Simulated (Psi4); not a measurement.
# B2PLYP/def2-TZVPPD (density fitting for correlation) run of BF (SMILES [B]F)

What is the vertical electron affinity of BF at B2PLYP/def2-TZVPPD (density fitting for correlation)? 

The calculation is run with Psi4 1.11.

## 1. Starting point

BF has 2 atoms, charge 0, and is taken as a singlet. As SMILES, `[B]F`. The coordinates come from a PBE0-D4/def2-TZVP relaxation.

Bond lengths: B1–F2 1.263 Å.

## 2. A single-point energy at B2PLYP/def2-TZVPPD (density fitting for correlation)

The input, bf.xyz:

```xyz
2
BF
B      0.000000     0.000000    -0.009350
F      0.000000     0.000000     1.253740
```

The input, run.py:

```python
import numpy as np
from ase.calculators.psi4 import Psi4
from ase.io import read

a = read('bf.xyz')
calc = Psi4(atoms=a, method='b2plyp', basis='def2-TZVPPD', memory='2200MB', num_threads=1, charge=0, multiplicity=1, label='psi4-calc')
calc.psi4.set_options({'puream': True, 'e_convergence': 1e-09, 'd_convergence': 1e-08, 'scf_type': 'pk', 'dft_radial_points': 99, 'dft_spherical_points': 590, 'num_frozen_docc': 2})
a.calc = calc

print(f'energy: {a.get_potential_energy():.6f} eV')
```

Command:

```console
python run.py
```

psi4-calc.dat (excerpt; [...] marks lines left out):

```text
[...]
  Running in c1 symmetry.
[...]
  Nuclear repulsion =   18.852951476260600
[...]
  Multiplicity = 1
[...]
  Nalpha       = 7
  Nbeta        = 7
[...]
    Number of basis functions: 77
[...]
   @RKS iter   1:  -124.51474077552406   -5.53322e-01   3.79078e-03 ADIIS/DIIS
[...]
   @RKS iter   9:  -124.53845734300401   -6.96332e-13   1.77690e-09 DIIS
[...]
    Orbital Energies [Eh]
    ---------------------
    Doubly Occupied:
       1A    -25.444501     2A     -7.214248     3A     -1.467663
       4A     -0.721843     5A     -0.622490     6A     -0.622490
       7A     -0.337157
[...]
  @RKS Final Energy:  -124.53845734300401
   => Energetics <=
    Nuclear Repulsion Energy =             18.8529514762605999
    One-Electron Energy =                -208.9454548387251975
    Two-Electron Energy =                  72.4681333521586737
    DFT Exchange-Correlation Energy =      -6.9140873326981023
    Empirical Dispersion Energy =           0.0000000000000000
    VV10 Nonlocal Energy =                  0.0000000000000000
    Total Energy =                       -124.5384573430040120
[...]
 Multipole Moments:
 ------------------------------------------------------------------------------------
     Multipole            Electronic (a.u.)      Nuclear  (a.u.)        Total (a.u.)
 ------------------------------------------------------------------------------------
 L = 1.  Multiply by 2.5417464519 to convert [e a0] to [Debye]
 Dipole X            :          0.0000000            0.0000000            0.0000000
 Dipole Y            :          0.0000000            0.0000000            0.0000000
 Dipole Z            :          0.0320623            0.3254674            0.3575298
 Magnitude           :                                                    0.3575298
[...]
```

On the terminal:

```text
energy: -3391.706712 eV
```

Run time: 11 s. Hardware: 1 thread of Intel Xeon at 2.50GHz (Skylake/Cascade Lake), shared host; peak memory 0.53 GiB.

## 3. The doublet anion at the same level

The input, job.inp:

```
memory 2200 mb

molecule geom {
  -1 2
  B
  F 1 1.26309
  symmetry c1
  no_reorient
  no_com
}

set reference uks
set puream true
set e_convergence 1e-09
set d_convergence 1e-08
set scf_type pk
set dft_radial_points 99
set dft_spherical_points 590
set num_frozen_docc 2
set maxiter 100

energy_value = energy('b2plyp/def2-TZVPPD')
```

Command:

```console
psi4 job.inp job.out -n 1
```

job.out (excerpt; [...] marks lines left out):

```text
[...]
  Running in c1 symmetry.
[...]
  Nuclear repulsion =   18.852951476260600
[...]
  Multiplicity = 2
[...]
  Nalpha       = 8
  Nbeta        = 7
[...]
    Number of basis functions: 77
[...]
   @UKS iter   1:  -124.39396905271455   -4.32549e-01   5.32870e-03 ADIIS/DIIS
[...]
   @UKS iter  12:  -124.48927418189538   -1.06581e-11   4.88024e-09 DIIS
[...]
   @S^2 Observed:                7.574618144E-01
[...]
    Orbital Energies [Eh]
    ---------------------
    Alpha Occupied:
       1A    -25.169026     2A     -6.914999     3A     -1.202522
       4A     -0.460538     5A     -0.377006     6A     -0.360748
       7A     -0.086230     8A      0.088626
    Alpha Virtual:
       9A      0.176206    10A      0.216807    11A      0.227896
      12A      0.279478    13A      0.288724    14A      0.307796
      15A      0.312064    16A      0.314450    17A      0.349086
      18A      0.363494    19A      0.379859    20A      0.435484
      21A      0.455825    22A      0.474343    23A      0.514073
      24A      0.667280    25A      0.737351    26A      0.737748
[...]
  @UKS Final Energy:  -124.48927418189538
   => Energetics <=
    Nuclear Repulsion Energy =             18.8529514762605999
    One-Electron Energy =                -212.6779760594822335
    Two-Electron Energy =                  76.3526445357311161
    DFT Exchange-Correlation Energy =      -7.0168941344048452
    Empirical Dispersion Energy =           0.0000000000000000
    VV10 Nonlocal Energy =                  0.0000000000000000
    Total Energy =                       -124.4892741818953823
[...]
 Multipole Moments:
 ------------------------------------------------------------------------------------
     Multipole            Electronic (a.u.)      Nuclear  (a.u.)        Total (a.u.)
 ------------------------------------------------------------------------------------
 L = 1.  Multiply by 2.5417464519 to convert [e a0] to [Debye]
 Dipole X            :         -0.0000000            0.0000000           -0.0000000
 Dipole Y            :         -0.0000000            0.0000000           -0.0000000
 Dipole Z            :          1.7971962            0.3254674            2.1226636
 Magnitude           :                                                    2.1226636
[...]
```

It took 17 s on 1 thread of Intel Xeon at 2.50GHz (Skylake/Cascade Lake), shared host; peak memory 0.52 GiB.

## 4. What came out

At B2PLYP/def2-TZVPPD (density fitting for correlation), 2 core orbitals frozen:

| quantity | value |
| --- | --- |
| singlet BF: total energy | -124.64292 Eh |
| singlet BF: HOMO energy (SCF part's orbitals) | -9.17 eV |
| singlet BF: LUMO energy (SCF part's orbitals) | 0.23 eV |
| singlet BF: HOMO–LUMO gap (SCF part's orbitals) | 9.41 eV |
| doublet anion: total energy | -124.59711 Eh |
| doublet anion: HOMO energy (SCF part's orbitals) (highest over α and β) | 2.41 eV |
| doublet anion: LUMO energy (SCF part's orbitals) (lowest over α and β) | 4.79 eV |
| doublet anion: ⟨S²⟩ | 0.757 |
| vertical electron affinity (to the doublet anion) | -1.247 eV |

**Reading.** The anion lies 1.25 eV (29 kcal/mol) above the neutral: the electron isn't bound at this level, and such a value depends on the basis. The HOMO (doublet anion) lies at positive energy, 2.41 eV; only total energies tell whether the electron is bound.
